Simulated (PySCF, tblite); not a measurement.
Breaking a bond: SMILES C(F)(F)F. The C2–H5 bond (C2 also carries F, F, F; H5 carries nothing else) is pulled apart rigidly from the PBE0/def2-TZVP optimised geometry.

- GFN2-xTB, 300 K electronic temperature (tblite)
- UKS-PBE0 = unrestricted PBE0/def2-TZVP in PySCF

Energies relative to the lowest point of each curve near equilibrium, in kcal/mol; the last columns give the difference from UKS-PBE0:

```tsv
R / Å	GFN2-xTB	UKS-PBE0	GFN2-xTB − UKS-PBE0
0.81	59.2	56.4	2.8
0.87	31.8	30.4	1.4
0.94	13.0	12.3	0.7
0.98	6.7	6.1	0.6
1.03	2.1	1.7	0.4
1.07	0.3	0.2	0.1
1.09	0.0	0.0	0.0
1.13	0.2	0.5	-0.3
1.17	1.2	2.0	-0.8
1.19	2.1	3.1	-1.0
1.28	7.4	9.7	-2.4
1.34	11.9	15.4	-3.4
1.46	22.3	28.1	-5.8
1.65	39.9	49.3	-9.4
1.81	54.5	66.3	-11.9
1.96	67.1	80.9	-13.8
2.18	83.2	95.2	-12.0
2.40	96.3	102.4	-6.1
2.70	109.3	106.8	2.5
2.97	117.0	108.4	8.7
3.24	—	109.1	—
```

GFN2-xTB is furthest from UKS-PBE0 at 1.96 (-13.8 kcal/mol, below); its mean absolute difference over the points is 4.2 kcal/mol.

A dash means that the run gave no value there, or that the column was ended at a point which the program doubted or which failed a test of continuity chosen for this set; such a test can also cut sound points.

The unrestricted determinant behind UKS-PBE0 is spin-contaminated at 2.18 to 3.24 Å (<S²> up to 1.0, against 0.00 for a pure singlet).
